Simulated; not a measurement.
in.yaml

```yaml
crystal:
  periodic: [false, false, false]
  atoms:
    - {symbol: In, position_ang: [0.000000, 0.000000, 0.000000]}
    - {symbol: H, position_ang: [1.030800, 1.030800, 1.030800]}
    - {symbol: H, position_ang: [-1.030800, -1.030800, 1.030800]}
    - {symbol: H, position_ang: [-1.030800, 1.030800, -1.030800]}
    - {symbol: H, position_ang: [1.030800, -1.030800, -1.030800]}
basis:
  gaussian: {orbitals: def2-SVPD}
total_charge: -1
magnetization: {spin_polarized: false}
hamiltonian: {pseudopotentials: {relativity: scalar}}
correlation: {method: bccd_t, electrons: outside_noble_gas}
output: {forces: true}
```

```sh
$ dft run in.yaml --threads 1 --pin off --events-out ev --progress --plain --max-ram 2393MiB
```

The program prints:

```
742 factors; integrals over basis functions are off by at most 2.3e-4 eV
mean field evaluation 1: about -5210.3721 eV, gradient 1.2e1 eV
mean field evaluation 2: about -5210.3763 eV, gradient 1.2e1 eV
mean field evaluation 4: about -5210.9319 eV, gradient 1.0e0 eV
mean field evaluation 8: about -5210.9371 eV, gradient 1.4e-4 eV
mean field evaluation 16: about -5210.9371 eV, gradient 8.5e-7 eV
mean field -5210.93713915 eV, -191.4984077639 hartree, gradient 8.5e-7 eV, S^2 0.000000; 0 other end points of the search recorded, 0 dependent functions left out
9 core orbitals not correlated: weight in the atoms' cores, before any rotation towards them, 0.996 or more for the frozen orbitals, at most 0.003 for the correlated occupied ones
reference -5210.93713915 eV, -191.4984077639 hartree; 4, 4 occupied and 51, 51 virtual orbitals, 742 factors
second order -2.83409322 eV of doubles, -0.00000000 eV of singles
cycle   1  -3.44027223 eV  change   -6.1e-1 eV  update   6.2e-2
cycle   2  -3.67110187 eV  change   -2.3e-1 eV  update   2.2e-2
cycle   3  -3.67436127 eV  change   -3.3e-3 eV  update   5.0e-3
cycle   4  -3.67300462 eV  change    1.4e-3 eV  update   1.8e-3
cycle   5  -3.67257204 eV  change    4.3e-4 eV  update   5.7e-4
cycle   6  -3.67243750 eV  change    1.3e-4 eV  update   1.4e-4
cycle   7  -3.67246703 eV  change   -3.0e-5 eV  update   4.0e-5
cycle   8  -3.67248536 eV  change   -1.8e-5 eV  update   9.8e-6
cycle   9  -3.67248252 eV  change    2.8e-6 eV  update   2.4e-6
perturbative correction -0.06136360 eV, -0.0022550706 hartree
the calculation of the forces begins
Total energy: -5214.67098528 eV, -191.6356240780 hartree
Relativity: scalar
Atom 0 at     0.000000     0.000000     0.000000 Å, force     0.000000    -0.000000    -0.000000 eV/Å
Atom 1 at     1.030800     1.030800     1.030800 Å, force     0.224803     0.224803     0.224803 eV/Å
Atom 2 at    -1.030800    -1.030800     1.030800 Å, force    -0.224803    -0.224803     0.224803 eV/Å
Atom 3 at    -1.030800     1.030800    -1.030800 Å, force    -0.224803     0.224803    -0.224803 eV/Å
Atom 4 at     1.030800    -1.030800    -1.030800 Å, force     0.224803    -0.224803    -0.224803 eV/Å
Dipole moment:    -0.000000    -0.000000     0.000000 e Å
```

Forces (eV/Å):
```
In   0.000  0.000  0.000
H    0.225  0.225  0.225
H   -0.225 -0.225  0.225
H   -0.225  0.225 -0.225
H    0.225 -0.225 -0.225
```

Ran on 1 thread of AMD EPYC, shared host: 8.5 s wall, 0.25 GiB peak host memory.
